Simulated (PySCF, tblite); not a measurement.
# formic acid and methylamine

A gas-phase complex of formic acid and methylamine; neutral, singlet. The structure comes from a short search (6 tight-binding starts) and was relaxed by PBE0-D3(BJ)/def2-SVPD; another way of binding may lie lower. No frequency run checks that it is a minimum.

```tsv
part	name	SMILES	atoms	charge	multiplicity
1	formic acid	O=CO	1–5	0	1
2	methylamine	CN	6–12	0	1
```

Coordinates in Å:
```
O1      0.829   -0.685   -0.090
C2     -0.262   -0.081    0.315
O3     -0.558    1.071    0.098
H4      1.420   -0.028   -0.616
H5     -0.909   -0.766    0.900
C6      1.442    1.678   -2.454
N7      2.299    1.069   -1.440
H8      1.916    2.522   -2.979
H9      0.522    2.026   -1.966
H10     1.162    0.919   -3.195
H11     3.152    0.694   -1.845
H12     2.577    1.755   -0.743
```

Contacts between parts, classed by geometry: H4···N7 1.629 Å (hydrogen bond, 177°); H9···O3 2.518 Å (C–H hydrogen bond, 127°).

Interaction energies are complex less parts, with the parts frozen as they stand in it; counterpoise-corrected, in kcal/mol (PySCF).

(1) Give the interaction energy at each level run.

(2) What holds them together? Decompose the wB97M-D3(BJ)/def2-SVPD energy: frozen parts, their antisymmetrised product, then relaxation.

The parts were also relaxed and run alone, at the levels used for the complex: shieldings by PBE0/pcSseg-2; core levels by delta-SCF with SCAN, pcX-2 on the ionised atom and pcseg-1 elsewhere, spin-free X2C.

(3) What does binding change?

## Answers

(1) 
| level | interaction | superposition error removed |
| --- | --- | --- |
| wB97M-D3(BJ)/def2-SVPD | -15.43 | -1.28 |
| PBE0-D3(BJ)/def2-SVPD | -16.78 | -1.24 |

(2) electrostatic -28.8, Pauli repulsion +33.4, orbital relaxation -19.0, dispersion correction -2.2 kcal/mol, which sum to the value before the counterpoise correction; the Pauli term holds the exchange-correlation of the frozen density too. Of the attraction, 58 % is electrostatic, 38 % is orbital relaxation, 4 % is dispersion correction.

(3) 
| property | alone | in the complex | change |
| --- | --- | --- | --- |
| O1–H4 bond (Å) | 0.970 | 1.028 | +0.059 |
| shielding of H4 (ppm) | 25.31 | 15.60 | -9.71 |
| shielding of N7 (ppm) | 244.4 | 229.9 | -14.5 |
| shielding of H9 (ppm) | 28.84 | 27.83 | -1.01 |
| shielding of O3 (ppm) | -110.2 | -88.2 | +21.9 |
| O1 1s core level (eV) | 540.76 | 538.68 | -2.08 |
| C6 1s core level (eV) | 291.56 | 291.98 | +0.42 |
| N7 1s core level (eV) | 405.10 | 406.13 | +1.03 |

Density functionals tend to overstate the lengthening and the red shift of so strongly bound an X–H bond.

The 4 runs behind this took 78 s in all, one thread each of AMD EPYC 9R45 96-Core on a shared host, launched as `OMP_NUM_THREADS=1 python cluster_run.py task.json out`.
